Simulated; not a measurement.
# H3OPSi: active-space calculation from a Python script

A script is to give an active-space calculation; the system is H3OPSi.

All numbers are computed with the Python package of the program. Level of theory: CASSCF/def2-SVP.

### Step 1. The system

Bond lengths: O1–Si2 1.697 Å, O1–P3 1.628 Å, Si2–P3 2.199 Å, Si2–H4 1.433 Å, Si2–H5 1.491 Å, P3–H6 1.447 Å. Angles: O1–Si2–P3 47.2°, O1–Si2–H4 108.0°, O1–Si2–H5 109.2°, P3–Si2–H4 120.1°, P3–Si2–H5 119.6°, H4–Si2–H5 120.2°, Si2–O1–P3 82.8°, O1–P3–Si2 49.9°, O1–P3–H6 97.4°, Si2–P3–H6 97.3°.

No structure file is read: the coordinates are typed or built in the script.

### Step 2. The script

File cas_h3opsi.py:

```python
import logging
import sys
import warnings

import dft as az

logging.basicConfig(stream=sys.stdout, format='%(levelname)s %(message)s')
log = logging.getLogger('dft_job')
log.setLevel(logging.INFO)


def main() -> None:
    warnings.simplefilter('ignore', az.DeckWarning)

    mol = (
        az.Crystal.molecule()
        .atom('O', (0.7262, -0.8927, 0.1968))
        .atom('Si', (-0.3905, 0.0361, -0.6799))
        .atom('P', (-0.1264, -0.3442, 1.4702))
        .atom('H', (-1.1809, -0.8555, -1.4761))
        .atom('H', (0.3188, 1.1815, -1.3181))
        .atom('H', (0.6948, 0.8107, 1.7609))
    )

    base = (
        mol.calculation()
        .basis(gaussian='def2-SVP')
        .correlation(active_electrons=6, active_orbitals=6)
    )
    for method in [None]:
        report = (base if method is None else base.correlation(method)).run(threads=1).report
        space = report['configurations']
        state = space['states'][0]
        print(method or 'casscf', f'total {report["free_energy_ev"] / 27.211386246:.6f} Ha, active-space state {state["energy"]["hartree"]:.6f} Ha, mean field {report["reference_energy_ev"] / 27.211386246:.6f} Ha')
        print('  determinants', state['n_determinants'], ' natural occupations', [round(n, 3) for n in space['natural_occupations']])


if __name__ == '__main__':
    main()
```

### Step 3. The input behind the calls

The package turns the script's settings into the engine's input:

```yaml
crystal:
  periodic: [false, false, false]
  atoms:
    - { symbol: O, position_ang: [0.7262, -0.8927, 0.1968] }
    - { symbol: Si, position_ang: [-0.3905, 0.0361, -0.6799] }
    - { symbol: P, position_ang: [-0.1264, -0.3442, 1.4702] }
    - { symbol: H, position_ang: [-1.1809, -0.8555, -1.4761] }
    - { symbol: H, position_ang: [0.3188, 1.1815, -1.3181] }
    - { symbol: H, position_ang: [0.6948, 0.8107, 1.7609] }
basis:
  gaussian:
    orbitals: def2-SVP
correlation:
  active_space:
    window:
      electrons: 6
      orbitals: 6
```

### Step 4. Running it

Started as:

```bash
$ python cas_h3opsi.py
```

Output:

```text
casscf total -706.087027 Ha, active-space state -706.087027 Ha, mean field -705.992679 Ha
  determinants 400  natural occupations [1.978, 1.976, 1.975, 0.025, 0.024, 0.022]
```

Wall time 7.5 s (1 thread of Arm Neoverse V2, shared host); peak memory 0.18 GiB.

### Step 5. What the engine kept of the run

The report of the run holds:

```tsv
item	value
SCF cycles in all	11
orbitals	65
total energy (eV)	-19213.60682
```

### Step 6. What came out

```
           quantity                                     value
       total energy                            -19213.6068 eV
natural occupations  1.978, 1.976, 1.975, 0.025, 0.024, 0.022
```

**Reading.** The natural occupations stay near whole numbers, so one determinant describes the state well. The geometry is a force-field or estimated start, not a minimum of this method, and the basis set is short of its limit. The active space starts as a window about the frontier orbitals and is then optimised, not chosen by chemistry.
